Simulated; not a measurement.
Name a neutral molecule of C, F, S and H with LUMO energy (PBE0/def2-TZVPP) between -2.20 and -1.90 eV and HOMO–LUMO gap (B3LYP/def2-TZVPP) between 3.90 and 4.20 eV (PBE0-D4/def2-TZVP geometry).

`CC(=S)C(C)F` (-2.17 eV, 3.98 eV). Other molecules can fit too; these were computed, each in one conformer that needn't be the lowest.

B3LYP here is the variant with VWN-RPA as its local correlation; programs differ in this.

Wall-clock time of a run on this molecule: PBE0-D4/def2-TZVP relaxation, 12 s. It ran on one NVIDIA H100 GPU, with 2 threads of AMD EPYC 7R13. Shared host and GPU; development build.
